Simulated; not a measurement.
The F1–H2 bond of HF is stretched (multiplicity 1).


Correlated levels freeze the cores.

The values were computed with an electronic-structure code (Gaussian basis) for Hartree–Fock, density functionals and correlated methods. Each number belongs to the level named beside it.

Energies above the point at 0.925 Å (the B3LYP-D3(BJ) bond length), FCI/cc-pVDZ (kcal/mol): 6.79 at 0.832 Å; 5.16 at 1.017 Å; 126.46 at 3.698 Å.

### Question
Take the last value as the depth D of a Morse curve D(1 − e^(−a(R − R₀)))², fit a and R₀ to the two near points, and test it at 1.248 and 1.618 Å.

### Answer

With D = 126.5, both near points (counted from the curve's value at 0.925 Å) are met by a = 2.35 Å⁻¹ and R₀ = 0.921 Å, so k = 2Da² = 1392 kcal/(mol Å²). The curve then gives 36.3 and 81.9 kcal/mol; the level itself gives 36.6 and 85.4, so Morse is off by -0.3 and -3.5.

The program is a quantum-chemistry and plane-wave code.
